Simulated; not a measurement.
A run for the program: R-CCSD(T)/def2-SVPD on SiH4 (SMILES [SiH4]) with ghost functions, monomers drawn apart or pushed together.

Input:
```yaml
crystal:
  periodic: [false, false, false]
  atoms:
    - {symbol: Si, position_ang: [0.21561361, -0.23727616, 0.01070586]}
    - {symbol: H, position_ang: [0.80358519, -1.54370942, 0.37642308]}
    - {symbol: H, position_ang: [-0.99321581, -0.00538389, 0.84144561]}
    - {symbol: H, position_ang: [-0.18081622, -0.23855966, -1.41453560]}
    - {symbol: H, position_ang: [1.18768323, 0.84669029, 0.26766979]}
basis:
  gaussian:
    orbitals: def2-SVPD
    ghost_atoms:
      - {symbol: Br, position_ang: [-0.07293025, -0.02322748, 4.49795513]}
      - {symbol: H, position_ang: [-0.73445601, 0.03612538, 3.23456293]}
magnetization: {spin_polarized: false}
correlation: {method: ccsd_t, electrons: outside_noble_gas}
scf: {lower_state_search: off}
```

The log:

```
WARN dft: RAYON_NUM_THREADS=1 ignored (pool sized by the plan → 1); use --threads N
Functional definition: HF
these checks for a lower state are left out or cut short: stability, starts, cluster_reference, orbital_swaps, neighbouring_geometries, increment
integrals: 0.12 GiB planned
856 factors; integrals over basis functions are off by at most 9.6e-4 eV
mean field: 0.17 GiB planned
mean field evaluation 1: about -7922.1960 eV, gradient 9.6e0 eV
mean field evaluation 2: about -7922.1959 eV, gradient 9.6e0 eV
mean field evaluation 4: about -7922.7644 eV, gradient 3.5e-1 eV
mean field evaluation 8: about -7922.7653 eV, gradient 2.2e-5 eV
mean field -7922.76528376 eV, -291.1562539350 hartree, gradient 4.7e-7 eV, S^2 0.000000; 0 other end points of the search recorded, 0 dependent functions left out
5 core orbitals not correlated
reference -7922.76528376 eV, -291.1562539350 hartree; 4, 4 occupied and 96, 96 virtual orbitals, 856 factors
second order -3.30012679 eV of doubles, -0.00000000 eV of singles
coupled cluster: 0.39 GiB planned
cycle   1  -3.92716414 eV  change   -6.3e-1 eV  update   5.5e-2
cycle   2  -4.14653303 eV  change   -2.2e-1 eV  update   1.8e-2
cycle   3  -4.15062676 eV  change   -4.1e-3 eV  update   4.1e-3
cycle   4  -4.14950909 eV  change    1.1e-3 eV  update   1.3e-3
cycle   5  -4.14927463 eV  change    2.3e-4 eV  update   3.8e-4
cycle   6  -4.14923072 eV  change    4.4e-5 eV  update   8.0e-5
cycle   7  -4.14923522 eV  change   -4.5e-6 eV  update   2.3e-5
cycle   8  -4.14924022 eV  change   -5.0e-6 eV  update   6.3e-6
perturbative correction -0.07823878 eV, -0.0028752221 hartree
Total energy: -7926.99276276 eV, -291.3116109228 hartree
Checks for a lower state left out: stability, starts, cluster_reference, orbital_swaps, neighbouring_geometries, increment
```

The run converged.

Cost: very roughly 2.6 core-seconds.
